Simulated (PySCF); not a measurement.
CH₂, SMILES [CH2], singlet (an excited state: the ground state is a triplet) (PBE0/def2-SVP optimised geometry):

```
3

C     -0.460    -0.552     0.000
H      0.662    -0.552     0.000
H     -0.662     0.552     0.000
```

Computed with PBE0/def2-TZVP run with PySCF 2.14.0.

What are the frontier orbital energies and the dipole moment?

HOMO-2 -18.77 eV, HOMO-1 -11.40 eV, HOMO -7.36 eV, LUMO -3.53 eV, LUMO+1 1.82 eV; dipole moment 1.89 D.

Meta-Löwdin charges at PBE0/def2-TZVP: C1 -0.24, H2 0.12, H3 0.12.
